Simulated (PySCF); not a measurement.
Job for PySCF: R-HF/STO-3G on CH2O2 (SMILES O=CO), a point of a bond scan (R = 0.972 Å).

```python
from pyscf import gto, scf, dft, mp
from pyscf.data.elements import chemcore

mol = gto.M(
    atom='''
    O    -0.61348862    0.97602168    0.15784499
    C    -0.37364633   -0.18996972    0.03505430
    O     0.84795257   -0.71189604   -0.16855699
    H    -1.11669459   -0.99665294    0.07136674
    H     1.48286096    0.02346617   -0.19599650
    ''',
    basis='sto-3g',
    charge=0, spin=0, verbose=3, max_memory=1800)
mf = scf.RHF(mol)
mf.conv_tol = 1e-8
mf.max_cycle = 100
mf.kernel()
if not mf.converged:
    mf = mf.newton().run(mf.mo_coeff, mf.mo_occ)
```

Task: Predict the final total energy.

Result: -186.2149 hartree.
